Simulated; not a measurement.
Input file:

```yaml
crystal:
  periodic: [false, false, false]
  atoms:
    - {symbol: N, position_ang: [0.000000, 0.000000, 0.000000]}
    - {symbol: H, position_ang: [0.000000, 0.000000, 0.947000]}
basis:
  gaussian: {orbitals: aug-cc-pVDZ}
magnetization: {spin_polarized: false, initial_magnetization: 2}
correlation: {active_space: {window: {electrons: 2, orbitals: 7}, states: [{multiplicity: 3, weights: [1, 0.5, 1, 1]}]}}
output: {forces: true}
```

```sh
$ dft run in.yaml --threads 1 --pin off --events-out ev --progress --plain --max-ram 2393MiB
```

**Question.** Roughly how long does this take on 1 thread of Arm Neoverse N1, shared host, and how much host memory?

**Answer.** 2.7 s wall and 0.13 GiB.

```
508 factors; integrals over basis functions are off by at most 1.1e-7 eV
mean field evaluation 1: about -1495.1614 eV, gradient 8.9e0 eV
mean field evaluation 2: about -1495.1614 eV, gradient 8.9e0 eV
mean field evaluation 4: about -1495.5049 eV, gradient 8.6e-1 eV
mean field evaluation 8: about -1495.5113 eV, gradient 9.6e-6 eV
mean field -1495.51134078 eV, -54.9590280798 hartree, gradient 1.1e-6 eV, S^2 2.000000; 0 other end points of the search recorded, 0 dependent functions left out
reference -1495.51134078 eV, -54.9590280798 hartree; 5, 3 occupied and 27, 29 virtual orbitals, 508 factors
state -1495.19640859 eV, -54.9474545351 hartree
state -1486.83761110 eV, -54.6402743933 hartree
state -1486.83761110 eV, -54.6402743933 hartree
state -1484.40125223 eV, -54.5507398560 hartree
an earlier search ended where averaged states of different weights were degenerate, so these states were given the mean of their weights and the orbitals were optimised with it
the calculation of the forces begins
Total energy: -1488.52973642 eV, -54.7024588518 hartree
Atom 0 at     0.000000     0.000000     0.000000 Å, force     0.000000     0.000000    -5.722419 eV/Å
Atom 1 at     0.000000     0.000000     0.947000 Å, force    -0.000000    -0.000000     5.722419 eV/Å
Dipole moment:     0.000000     0.000000    -0.088633 e Å
```

Natural occupations, averaged over the states: 0.6386 0.6386 0.4286 0.1450 0.1450 0.0021 0.0021.

The total printed last is the weighted mean of the 4 states, 6.667 eV above the lowest of them, and is no single state's energy. Before any correction even the lowest state lies above the reference determinant, by 0.31 eV, so the averaged orbitals or the space serve it badly.

Forces (eV/Å):
```
N    0.000  0.000 -5.722
H    0.000  0.000  5.722
```
